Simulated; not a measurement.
Reaction (atomization): `N=C(O)Cl` → C• + Cl• + 2 H• + N• + O•

Calculated with an electronic-structure code (gas phase, PBE0-D4/def2-TZVP geometries, no zero-point term in ΔE). CCSD(T)/CBS adds triple-zeta CCSD(T) − MP2 to the extrapolated MP2 energy (def2 sets, frozen cores). This one scheme is used for every species, atoms too. Functionals use def2-TZVPP. Open shells (•) are unrestricted, without spin–orbit coupling. Spin–orbit coupling would lower the free atoms: a little for C, Cl, O. One conformer a species, not always the lowest.

Task: What is ΔE at CCSD(T)/CBS? (An estimate is asked.)

Result: the program gave: +2244.4 kJ/mol.

Task: What do these levels give: r2SCAN-D4, PBE0-D4, B2PLYP, BLYP, PBE0, r2SCAN0, BHLYP, HF/def2-SVP, MP2/def2-TZVPP, CCSD/def2-TZVPP, MP2/def2-QZVPP, SCS-MP2/def2-QZVPP? (Best estimate.)

Result: the program gave: r2SCAN-D4 2263.8, PBE0-D4 2272.4, B2PLYP 2225.5, BLYP 2265.8, PBE0 2263.9, r2SCAN0 2181.1, BHLYP 2100.8, HF/def2-SVP 1407.0, MP2/def2-TZVPP 2249.7, CCSD/def2-TZVPP 2100.8, MP2/def2-QZVPP 2298.3, SCS-MP2/def2-QZVPP 2270.7 kJ/mol.

Largest T1 diagnostic among the species: 0.013.

Leaving LDA and LC-ωPBE aside and taking each functional with its dispersion term where it has one, the values, not all of them listed here, spread over 263.3 kJ/mol, from BHLYP-D4 to PBE-D4. LDA lies +362.3 kJ/mol from PBE without D4, its usual overbinding. From r2SCAN to r2SCAN0 (25 % exact exchange), in def2-TZVPP and without D4, ΔE moves by −80.3 kJ/mol: exact exchange takes away binding that semilocal exchange gives to molecules. At CCSD(T), def2-SVP lies −163.4 kJ/mol from the extrapolated value and def2-TZVPP −82.4 kJ/mol: correlation converges slowly with the basis, and small sets miss more of it in the bonded molecule than in its fragments.

For atomizations the MP2-based limit and the directly extrapolated one differ by several kJ/mol either way, and by 10 to 25 for some Ge, Se and Sn compounds, so smaller differences from it don't rank the levels.

Wall-clock times of runs on species here (6 atoms): CCSD(T)/def2-SVP single point, 1.4 s; PBE-D4/def2-TZVPP single point, 1.8 s; BHLYP-D4/def2-TZVPP single point, 2.1 s; r2SCAN-D4/def2-TZVPP single point, 3.7 s; PBE0-D4/def2-TZVP relaxation, 20 s; PBE0-D4/def2-TZVP vibrational analysis, 58 s. They ran on 2 threads of Arm Neoverse V1. The hosts were shared, and the program was a development build.
